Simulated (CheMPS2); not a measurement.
# SF2 (sulfur difluoride): DMRG/STO-3G

Aim: the vertical ionisation energy of SF2 (sulfur difluoride) at DMRG/STO-3G, from 2 runs. 

Program for the calculation: CheMPS2 1.8.12.

3 further runs of the same task are left out: 3 set aside as unsound or not needed.

## Step 1: Starting point

The species is SF2 (3 atoms), meant as a singlet with charge 0. SMILES: `FSF`. The shape is that of a PBE0-D4/def2-TZVP optimisation.

Bond lengths: F1–S2 1.590 Å, S2–F3 1.590 Å. Angles: F1–S2–F3 98.6°.

## Step 2: A single-point energy at DMRG/STO-3G

The input, integrals.py:

```python
from pyscf import ao2mo, cc, dft, gto, mcscf, mp, scf
from pyscf.tools import fcidump

geom = """
F      0.440140     1.116450     0.365400
S     -0.601990     0.126530    -0.315250
F      0.161840    -1.242970    -0.050150
"""
mol = gto.M(
    atom=geom,
    basis="sto-3g",
    charge=0,
    spin=0,
    verbose=3,
    max_memory=2000,
)
print("basis functions: %d" % (mol.nao))
mf = scf.RHF(mol)
mf.conv_tol = 1e-10
mf.max_cycle = 200
mf.kernel()
if not mf.converged:
    mf = mf.newton().run(mf.mo_coeff, mf.mo_occ)
print(f"SCF energy: {mf.e_tot:.10f}")
# MP2, CCSD and CCSD(T) with the same frozen core
ref = mf
pt = mp.MP2(ref, frozen=7).run()
mycc = cc.CCSD(ref, frozen=7)
mycc.max_cycle = 150
mycc.kernel()
print("MP2 total energy: %.10f" % (pt.e_tot))
if mycc.converged:
    print(f"E(CCSD): {mycc.e_tot:.10f}")
    print("CCSD(T) total energy: %.10f" % (mycc.e_tot + mycc.ccsd_t()))
    print("T1: %.4f" % (mycc.get_t1_diagnostic()))
# a few density functionals on the same geometry and basis
ks = dft.RKS(mol, xc="wb97x").set(conv_tol=1e-9, verbose=3).run()
if ks.converged:
    print("E(wB97X): %.8f" % (ks.e_tot))
ks = dft.RKS(mol, xc="pbe").set(conv_tol=1e-9, verbose=3).run()
if ks.converged:
    print("E(PBE): %.8f" % (ks.e_tot))
ks = dft.RKS(mol, xc="r2scan").set(conv_tol=1e-9, verbose=3).run()
if ks.converged:
    print("E(r2SCAN): %.8f" % (ks.e_tot))
# rotate to MP2 natural orbitals
occ_no, mo = mcscf.addons.make_natural_orbitals(mp.MP2(mf, frozen=7).run())
mf.mo_coeff = mo
# FCIDUMP for the DMRG program
cas = mcscf.CASCI(mf, 12, 20)
h1, ecore = cas.get_h1eff()
fcidump.from_integrals("FCIDUMP", h1, cas.get_h2eff(), 12, 20, nuc=ecore, ms=0)
# FCI check
ci = mcscf.CASCI(mf, 12, (10, 10))
ci.fix_spin_(ss=0)
ci.fcisolver.conv_tol = 1e-10
ci.fcisolver.max_cycle = 200
ci.kernel()
print("E(FCI): %.10f" % (ci.e_tot))
```

The input, dmrg.input:

```
FCIDUMP = FCIDUMP
GROUP = 0
MULTIPLICITY = 1
NELECTRONS = 20
IRREP = 0
EXCITATION = 0
SWEEP_STATES = 50, 75, 100, 100
SWEEP_ENERGY_CONV = 1e-04, 1e-04, 1e-04, 1e-06
SWEEP_MAX_SWEEPS = 2, 2, 3, 6
SWEEP_NOISE_PREFAC = 0.05, 0.05, 0.005, 0.0
SWEEP_DVDSON_RTOL = 3e-04, 3e-04, 3e-04, 3e-05
NOCC = 0
NACT = 12
NVIR = 0
MOLCAS_FIEDLER = FALSE
PRINT_CORR = FALSE
TMP_FOLDER = .
```

Command:

```bash
$ python integrals.py && chemps2 --file=dmrg.input
```

The program printed:

```text
$ python integrals.py
basis functions: 19
converged SCF energy = -589.168870932077
SCF energy: -589.1688709321
E(RMP2) = -589.223742945878  E_corr = -0.0548720138011051
E(SCS-RMP2) = -589.231427784239  E_corr = -0.0625568521611973
E(CCSD) = -589.2447914265159  E_corr = -0.07592049443852175
MP2 total energy: -589.2237429459
E(CCSD): -589.2447914265
CCSD(T) correction = -0.00151961990338614
CCSD(T) total energy: -589.2463110464
T1: 0.0096
converged SCF energy = -590.451046357477
E(wB97X): -590.45104636
converged SCF energy = -590.093743538019
E(PBE): -590.09374354
converged SCF energy = -590.407632259074
E(r2SCAN): -590.40763226
E(RMP2) = -589.223742945878  E_corr = -0.0548720138011051
E(SCS-RMP2) = -589.231427784239  E_corr = -0.0625568521611973
CASCI E = -589.247039491940  E(CI) = -95.2342787072112  S^2 = 0.0000000
E(FCI): -589.2470394919

$ chemps2 --file=dmrg.input

Running chemps2 version 1.8.12 () with the following options:

   FCIDUMP            = FCIDUMP
   GROUP              = c1
   MULTIPLICITY       = 1
   NELECTRONS         = 20
   IRREP              = A
   EXCITATION         = 0
   SWEEP_STATES       = [ 50 ; 75 ; 100 ; 100 ]
   SWEEP_ENERGY_CONV  = [ 0.0001 ; 0.0001 ; 0.0001 ; 1e-06 ]
   SWEEP_MAX_SWEEPS   = [ 2 ; 2 ; 3 ; 6 ]
   SWEEP_NOISE_PREFAC = [ 0.05 ; 0.05 ; 0.005 ; 0 ]
   SWEEP_DVDSON_RTOL  = [ 0.0003 ; 0.0003 ; 0.0003 ; 3e-05 ]
   NOCC               = [ 0 ]
   NACT               = [ 12 ]
   NVIR               = [ 0 ]
   MOLCAS_2RDM        =
   MOLCAS_3RDM        =
   MOLCAS_F4RDM       =
   MOLCAS_FOCK        =
   MOLCAS_FIEDLER     = FALSE
   MOLCAS_MPS         = FALSE
   MOLCAS_STATE_AVG   = FALSE
   PRINT_CORR         = FALSE
   TMP_FOLDER         = .

CheMPS2::Hamiltonian : Reading FCIDUMP file FCIDUMP
CheMPS2::Hamiltonian : Finished reading FCIDUMP file FCIDUMP

   CheMPS2: a spin-adapted implementation of DMRG for ab initio quantum chemistry

   Stats: nIt(DAVIDSON) = 17
Energy at sites (10, 11) is -589.191259918698
   Stats: nIt(DAVIDSON) = 8
Energy at sites (9, 10) is -589.223910452845
   Stats: nIt(DAVIDSON) = 9
Energy at sites (8, 9) is -589.242489963317
   Stats: nIt(DAVIDSON) = 8
Energy at sites (7, 8) is -589.244672924951
   Stats: nIt(DAVIDSON) = 10
Energy at sites (6, 7) is -589.247006175896
   Stats: nIt(DAVIDSON) = 6
Energy at sites (5, 6) is -589.247022606469
   Stats: nIt(DAVIDSON) = 3
Energy at sites (4, 5) is -589.247025528806
   Stats: nIt(DAVIDSON) = 2
Energy at sites (3, 4) is -589.247026132174
   Stats: nIt(DAVIDSON) = 2
Energy at sites (2, 3) is -589.247026258654
   Stats: nIt(DAVIDSON) = 1
Energy at sites (1, 2) is -589.247026258654
******************************************************************
***  Information on left sweep 0 of instruction 0:
***     Elapsed wall time        = 0.188231 seconds
***     Minimum energy           = -589.247026258654
***     Maximum discarded weight = 0
******************************************************************
   Stats: nIt(DAVIDSON) = 1
Energy at sites (0, 1) is -589.247026258654
   Stats: nIt(DAVIDSON) = 1
Energy at sites (1, 2) is -589.247026258654
   Stats: nIt(DAVIDSON) = 1
Energy at sites (2, 3) is -589.247026258654
   Stats: nIt(DAVIDSON) = 1
Energy at sites (3, 4) is -589.247026258654
   Stats: nIt(DAVIDSON) = 1
Energy at sites (4, 5) is -589.247026258654
   Stats: nIt(DAVIDSON) = 1
Energy at sites (5, 6) is -589.247026258654
   Stats: nIt(DAVIDSON) = 1
Energy at sites (6, 7) is -589.247026258654
   Stats: nIt(DAVIDSON) = 4
Energy at sites (7, 8) is -589.247034985745
   Stats: nIt(DAVIDSON) = 4
Energy at sites (8, 9) is -589.247039451504
   Stats: nIt(DAVIDSON) = 1
Energy at sites (9, 10) is -589.247039451504
******************************************************************
***  Information on right sweep 0 of instruction 0:
***     Elapsed wall time        = 0.076522 seconds
***     Minimum energy           = -589.247039451504
***     Maximum discarded weight = 0
***     Energy difference with respect to previous leftright sweep = 589.247039451504
******************************************************************
[... 10 site updates ...]
******************************************************************
***  Information on left sweep 1 of instruction 0:
***     Elapsed wall time        = 0.059327 seconds
***     Minimum energy           = -589.247039451504
***     Maximum discarded weight = 0
******************************************************************
[... 10 site updates ...]
******************************************************************
***  Information on right sweep 1 of instruction 0:
***     Elapsed wall time        = 0.058522 seconds
***     Minimum energy           = -589.247039451504
***     Maximum discarded weight = 0
***     Energy difference with respect to previous leftright sweep = 0
******************************************************************
***  Information on completed instruction 0:
***     The reduced virtual dimension DSU(2)               = 50
***     The total number of reduced MPS variables          = 3980
***     Minimum energy encountered during all instructions = -589.247039451504
***     Minimum energy encountered during the last sweep   = -589.247039451504
***     Maximum discarded weight during the last sweep     = 0
******************************************************************
[... 10 site updates ...]
******************************************************************
***  Information on left sweep 0 of instruction 1:
***     Elapsed wall time        = 0.05917 seconds
***     Minimum energy           = -589.247039451504
***     Maximum discarded weight = 0
******************************************************************
[... 10 site updates ...]
******************************************************************
***  Information on right sweep 0 of instruction 1:
***     Elapsed wall time        = 0.058819 seconds
***     Minimum energy           = -589.247039451504
***     Maximum discarded weight = 0
***     Energy difference with respect to previous leftright sweep = 0
******************************************************************
***  Information on completed instruction 1:
***     The reduced virtual dimension DSU(2)               = 75
***     The total number of reduced MPS variables          = 3980
***     Minimum energy encountered during all instructions = -589.247039451504
***     Minimum energy encountered during the last sweep   = -589.247039451504
***     Maximum discarded weight during the last sweep     = 0
******************************************************************
[... 10 site updates ...]
******************************************************************
***  Information on left sweep 0 of instruction 2:
***     Elapsed wall time        = 0.059552 seconds
***     Minimum energy           = -589.247039451504
***     Maximum discarded weight = 0
******************************************************************
[... 10 site updates ...]
******************************************************************
***  Information on right sweep 0 of instruction 2:
***     Elapsed wall time        = 0.058106 seconds
***     Minimum energy           = -589.247039451504
***     Maximum discarded weight = 0
***     Energy difference with respect to previous leftright sweep = 0
******************************************************************
***  Information on completed instruction 2:
***     The reduced virtual dimension DSU(2)               = 100
***     The total number of reduced MPS variables          = 3980
***     Minimum energy encountered during all instructions = -589.247039451504
***     Minimum energy encountered during the last sweep   = -589.247039451504
***     Maximum discarded weight during the last sweep     = 0
******************************************************************
[... 10 site updates ...]
******************************************************************
***  Information on left sweep 0 of instruction 3:
***     Elapsed wall time        = 0.099745 seconds
***     Minimum energy           = -589.24703949177
***     Maximum discarded weight = 0
******************************************************************
[... 10 site updates ...]
******************************************************************
***  Information on right sweep 0 of instruction 3:
***     Elapsed wall time        = 0.058486 seconds
***     Minimum energy           = -589.24703949177
***     Maximum discarded weight = 0
***     Energy difference with respect to previous leftright sweep = 4.02661726184306e-08
******************************************************************
***  Information on completed instruction 3:
***     The reduced virtual dimension DSU(2)               = 100
***     The total number of reduced MPS variables          = 3980
***     Minimum energy encountered during all instructions = -589.24703949177
***     Minimum energy encountered during the last sweep   = -589.24703949177
***     Maximum discarded weight during the last sweep     = 0
******************************************************************
```

Wall time 3.5 s (1 thread of Arm Neoverse V2, shared host); peak memory 0.17 GiB.

[end of part 1 of 2]
